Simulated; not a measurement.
Rock-salt MgSe

All values below come from HSE06 (plane waves, PAW).

Run with plane-wave cutoff 460 eV, 8×8×8 k mesh, Fermi–Dirac smearing 0.01 eV, scalar-relativistic PAW data made under PBE.

Cell (relaxed at this level):

Space group Fm-3m (No. 225); a = b = c = 5.4652 Å, α = β = γ = 90.00°

```tsv
atom	site	symmetry	x	y	z
Mg	4a	m-3m	0.0000	0.0000	0.0000
Se	4b	m-3m	0.5000	0.5000	0.5000
```
(The calculation used a cell of 2 atoms; values per cell refer to that cell.)

| Quantity | Result |
|---|---|
| bulk modulus | 66.3 GPa |
| band gap | 2.66 eV (on the SCF k mesh) (indirect) |
| smallest direct gap on the k points sampled | 3.55 eV |
| width of the whole s-p valence band | 14.12 eV |
| pressure derivative B′ of the bulk modulus | 4.1 |

Spin–orbit coupling is not included.

Computed values are for the static lattice.

Computing time: very roughly 11 core-minutes.
